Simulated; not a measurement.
Two isomers of C3H6OS: A = `C=C(S)OC`, B = `C=C(O)SC`.

Calculated with an electronic-structure code (gas phase, PBE0-D4/def2-TZVP geometries, no zero-point term in ΔE). CBS: MP2 limit from def2 TZ/QZ plus the TZ coupled-cluster correction, frozen cores. DFT in def2-TZVPP. B3LYP here is the variant with VWN-RPA as its local correlation; programs differ in this. Each species was taken in one conformer, which may not be the lowest.

A:

```xyz
11

C     0.8164   -0.4523   -1.1348
C    -0.4099   -0.3139   -0.6288
S    -1.8329   -0.7628   -1.5607
O    -0.7312    0.1022    0.6101
C     0.3403    0.4990    1.4393
H     0.9370   -0.7470   -2.1666
H     1.7065   -0.2953   -0.5427
H    -2.6399    0.1578   -1.0082
H    -0.1084    0.8569    2.3639
H     1.0014   -0.3460    1.6559
H     0.9205    1.3014    0.9727
```

B:

Z-matrix (Å, degrees):
```
C
S 1 1.807
H 1 1.090 2 106.3
H 1 1.090 2 110.5 3 -118.6
H 1 1.089 2 111.8 3 118.6
C 2 1.761 1 100.7 3 -175.0
O 6 1.359 2 116.6 1 61.4
C 6 1.329 2 122.1 1 -120.3
H 7 0.963 6 108.1 2 23.0
H 8 1.083 6 120.2 2 -172.7
H 8 1.079 6 120.3 2 7.6
```

**Question.** Which isomer does CCSD(T)/CBS put lower? Give the gap. (Best estimate.)

**Answer.** The program gave: B, by 9.3 kcal/mol.

**Question.** Give E(B) − E(A) in kcal/mol with PBE-D4, r2SCAN-D4, B2PLYP, ωB97M-V, B3LYP-D4, MP2/def2-TZVPP, B3LYP. (Estimate.)

**Answer.** The calculation gave: PBE-D4 -9.4, r2SCAN-D4 -8.8, B2PLYP -8.3, ωB97M-V -8.8, B3LYP-D4 -8.2, MP2/def2-TZVPP -9.1, B3LYP -8.1. None reverses the order clearly.

Largest T1 diagnostic: 0.012.

In def2-TZVPP, CCSD(T) changes the Hartree–Fock value by −1.4 kcal/mol (the triples alone add −0.3 kcal/mol) and MP2 changes it by −2.3 kcal/mol.

Wall times of runs on species here (11 atoms): PBE-D4/def2-TZVPP single point (2 runs), 1.9 to 2 s each; PBE0-D4/def2-TZVPP single point (2 runs), 2.1 s each; B3LYP-D4/def2-TZVPP single point (2 runs), 3.3 to 3.4 s each; wB97M-V/def2-TZVPP single point (2 runs), 8 s each; PBE0-D4/def2-TZVP relaxation (2 runs), 20 to 36 s each; CCSD(T)/def2-TZVPP single point (2 runs), 1.7 to 1.8 min each. They ran on 4 threads of Arm Neoverse V2. The hosts were shared, so the times are rough. The program was a development build.
